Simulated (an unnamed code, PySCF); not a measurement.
Atomisation energy: 6 cases among unsaturated hydrocarbons, in kcal/mol, species as SMILES. Conventions: spin-orbit terms left out; 6-311+G** with 5d; frozen cores in correlated levels; no dispersion term unless named; UHF or UKS for open shells; atomisation electronic, to ground-state atoms; non-relativistic; 6-31G* and kin with 6d, 5d where marked. CBS(X,Y): correlation extrapolated as X^-3; Hartree-Fock from the larger set. [CCSD(T)-MP2]/basis is that difference in the basis named. First-principles rows: single points at B3LYP-D3(BJ) geometries (unnamed code).

Coupled cluster (unnamed code) is a level with limits of its own, used here on species with T1 under 0.025 (0.045 for open shells) and stable references: (a) RI-MP2/CBS(aug-cc-pVTZ,aug-cc-pVQZ)+[CCSD(T)-MP2]/aug-cc-pVTZ; (b) RI-MP2/CBS(cc-pVTZ,cc-pVQZ)+[CCSD(T)-MP2]/cc-pVTZ.

```tsv
species	atoms	coupled cluster	difference of B3LYP/6-31G* (unnamed code)	difference of SVWN5/6-31G* (unnamed code)	difference of M06-2X/6-311+G** (PySCF)	difference of wB97X-V/def2-TZVPD (unnamed code)	difference of B2PLYP-D3(BJ)/def2-TZVPD (unnamed code + dftd3)
CC#C	7	703.0 (a)	-4.5	96.3	-2.9	-2.0	-2.9
C=C=C [propa-1,2-diene]	7	701.6 (a)	-0.3	102.2	-2.2	-0.6	-2.2
C(=C)C	9	859.8 (a)	-2.0	112.2	-5.4	-1.5	-6.6
C1CCC=1	10	999.2 (b)	-3.7	148.8	-5.2	1.0	-7.8
C(C)#CC [but-2-yne]	10	1001.7 (b)	-2.7	141.2	-3.8	-1.0	-4.8
C=C(C)C [2-methylprop-1-ene]	12	1157.6 (b)	-3.1	155.1	-6.8	-1.3	-9.2
```

```
level                                      cases  mean signed difference  mean absolute difference  median absolute difference  largest absolute difference
-----------------------------------------  -----  ----------------------  ------------------------  --------------------------  ---------------------------
B3LYP/6-31G* (unnamed code)                          6                   -2.72                      2.72                        2.90                          4.5
SVWN5/6-31G* (unnamed code)                          6                  125.97                    125.97                      126.70                        155.1
M06-2X/6-311+G** (PySCF)                       6                   -4.38                      4.38                        4.50                          6.8
wB97X-V/def2-TZVPD (unnamed code)                    6                   -0.90                      1.23                        1.15                          2.0
B2PLYP-D3(BJ)/def2-TZVPD (unnamed code + dftd3)      6                   -5.58                      5.58                        5.70                          9.2
```

B3LYP/6-31G* lies above in 0 of 6 cases and within 2 kcal/mol in 2; mean signed difference -2.72 kcal/mol, mean absolute 2.72 kcal/mol (2.27 over the 3 cases of up to 9 atoms, 3.17 over the larger). These figures hold for the species listed.

How the rows were picked: cases drawn at random among the computed members of the class with clean coupled-cluster diagnostics. The batch they came from held 13 cases of this property in the class: 0 with a tabulated value, 11 with clean coupled cluster alone, 2 with neither, which enter no statistics. The levels are drawn from those run on every case listed, the commonest habits more often. No case is left out for the size of its miss. Left out are saddle points of the reference geometry, anions that the best level run finds unbound, excited spin states, species near biochemistry, 298 K rows of species without real B3LYP wavenumbers, cases with under five habitual levels, runs that failed or that the program found above a lower state of the same kind, table entries that another table contradicts, and a share of species set aside by lot.
